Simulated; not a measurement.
Debugging the interaction energy of a dimer with the counterpoise correction of C2H2S, SMILES C#CS (Python API).

The cells in order, each with its output:

**Cell 1**
```python
import dft as az
```

**Cell 2**
```python
SETTINGS = {
    'basis': 'def2-SVP',
    'xc': 'pbe0',
}
```

**Cell 3**
```python
FIRST = [
    ('C', (-0.7276, -0.0731, -0.01)),
    ('C', (0.4177, 0.0302, 0.0141)),
    ('S', (2.0747, 0.1194, 0.0531)),
    ('H', (-1.7648, -0.0764, -0.0572)),
]
SECOND = [
    ('C', (-3.3777, 0.7852, 2.1014)),
    ('C', (-3.4355, -0.3599, 2.1926)),
    ('S', (-3.5228, -2.0159, 2.2643)),
    ('H', (-3.3008, 1.8206, 2.1094)),
]

def energy(atoms, ghosts=()):
    molecule = az.Crystal.molecule()
    for symbol, xyz in atoms:
        molecule = molecule.atom(symbol, xyz)
    calc = (
        molecule.calculation()
        .basis(gaussian=SETTINGS['basis'])
        .functional(SETTINGS['xc'])
    )
    deck = calc.input()
    if ghosts:
        deck = deck.set(az.key.basis.gaussian.ghost_atoms, [{'symbol': s, 'position_ang': list(xyz)} for s, xyz in ghosts])
    return az.Session.from_dict(deck).plan().execute().report['free_energy_ev']

# ghost atoms carry the functions of the partner
both = energy(FIRST + SECOND)
alone = energy(FIRST) + energy(SECOND)
ghosted = energy(FIRST, SECOND) + energy(SECOND, FIRST)
print(f'dimer {both:.6f} eV')
print(f'interaction, uncorrected   {(both - alone):8.3f} eV')
print(f'interaction, counterpoise  {(both - ghosted):8.3f} eV')
print(f'basis-set superposition    {(alone - ghosted):8.3f} eV')
```
Output:
```text
dimer -25820.521108 eV
interaction, uncorrected      1.110 eV
interaction, counterpoise     1.124 eV
basis-set superposition       0.014 eV
```

No error stopped it. What is wrong with the input all the same?

The fault: an atom is missing. The change:

```diff
--- before
+++ after
@@
 FIRST = [
-    ('C', (-0.7276, -0.0731, -0.01)),
-    ('C', (0.4177, 0.0302, 0.0141)),
-    ('S', (2.0747, 0.1194, 0.0531)),
-    ('H', (-1.7648, -0.0764, -0.0572)),
+    ('C', (-1.1742, -0.3591, 0.0213)),
+    ('C', (-0.0289, -0.2558, 0.0454)),
+    ('S', (1.6281, -0.1666, 0.0844)),
+    ('H', (-2.2114, -0.3624, -0.0259)),
+    ('H', (1.7863, 1.1438, -0.1251)),
 ]
 SECOND = [
-    ('C', (-3.3777, 0.7852, 2.1014)),
-    ('C', (-3.4355, -0.3599, 2.1926)),
-    ('S', (-3.5228, -2.0159, 2.2643)),
-    ('H', (-3.3008, 1.8206, 2.1094)),
+    ('C', (-3.8321, 1.2428, 2.0988)),
+    ('C', (-3.89, 0.0976, 2.1899)),
+    ('S', (-3.9772, -1.5584, 2.2616)),
+    ('H', (-3.7553, 2.2782, 2.1067)),
+    ('H', (-3.7855, -1.7357, 3.5723)),
 ]
```

Run as a notebook:

(earlier cells as before)

**Cell 3**
```python
FIRST = [
    ('C', (-1.1742, -0.3591, 0.0213)),
    ('C', (-0.0289, -0.2558, 0.0454)),
    ('S', (1.6281, -0.1666, 0.0844)),
    ('H', (-2.2114, -0.3624, -0.0259)),
    ('H', (1.7863, 1.1438, -0.1251)),
]
SECOND = [
    ('C', (-3.8321, 1.2428, 2.0988)),
    ('C', (-3.89, 0.0976, 2.1899)),
    ('S', (-3.9772, -1.5584, 2.2616)),
    ('H', (-3.7553, 2.2782, 2.1067)),
    ('H', (-3.7855, -1.7357, 3.5723)),
]

def energy(atoms, ghosts=()):
    molecule = az.Crystal.molecule()
    for symbol, xyz in atoms:
        molecule = molecule.atom(symbol, xyz)
    calc = (
        molecule.calculation()
        .basis(gaussian=SETTINGS['basis'])
        .functional(SETTINGS['xc'])
    )
    deck = calc.input()
    if ghosts:
        deck = deck.set(az.key.basis.gaussian.ghost_atoms, [{'symbol': s, 'position_ang': list(xyz)} for s, xyz in ghosts])
    return az.Session.from_dict(deck).plan().execute().report['free_energy_ev']

# ghost atoms carry the functions of the partner
both = energy(FIRST + SECOND)
alone = energy(FIRST) + energy(SECOND)
ghosted = energy(FIRST, SECOND) + energy(SECOND, FIRST)
print(f'dimer {both:.6f} eV')
print(f'interaction, uncorrected   {(both - alone):8.3f} eV')
print(f'interaction, counterpoise  {(both - ghosted):8.3f} eV')
print(f'basis-set superposition    {(alone - ghosted):8.3f} eV')
```
Output:
```text
dimer -25855.779854 eV
interaction, uncorrected     -0.013 eV
interaction, counterpoise     0.005 eV
basis-set superposition       0.018 eV
```

Notes:
- Total energies depend on the basis set; only differences at equal settings carry meaning.
- The dimer is a generated trial pose of unrelaxed monomers, not a minimum, so the figure is no binding energy, and the basis set is small.
- This level lacks the dispersion part of the attraction (electrostatics and induction are there), which can decide the sign where the interaction is weak.
- Run time: 8.3 s on 1 thread of Arm Neoverse V2, on a shared host, peak memory 0.28 GiB.

(Lines on the test bed's own set-up are left out of the output.)
